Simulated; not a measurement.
in.yaml

```yaml
crystal:
  periodic: [false, false, false]
  atoms:
    - {symbol: Ge, position_ang: [0.032591, 0.000758, 0.296907]}
    - {symbol: O, position_ang: [-0.149527, 0.009130, -1.486347]}
    - {symbol: H, position_ang: [1.448981, -0.023178, 0.615879]}
    - {symbol: H, position_ang: [-0.660680, 1.191613, 0.841458]}
    - {symbol: H, position_ang: [-0.763547, -1.367974, 0.738575]}
basis:
  gaussian: {orbitals: cc-pVDZ}
magnetization: {spin_polarized: false, initial_magnetization: 1}
hamiltonian: {xc: r2scan}
correlation: {active_space: {window: {electrons: 3, orbitals: 3}}}
scf: {omitted_lower_state_checks: [cluster_reference]}
```

```sh
$ dft run in.yaml --threads 1 --pin off --events-out ev --progress --plain --max-ram 2393MiB
```

What does the program do with this input?

Refused. The input was made wrong on purpose (active space on a functional), so the run isn't a sound calculation of what was asked.
```
Error: invalid value for `correlation.active_space`: it starts from restricted Hartree–Fock orbitals; set hamiltonian.xc: hf without magnetization.spin_polarized
```

Time and hardware: the calculation behind this (5 atoms in its input) lasted 0.03 s of wall time on one thread of Intel Xeon 6975P-C. The host was shared, so the time is rough. The program was a development build.
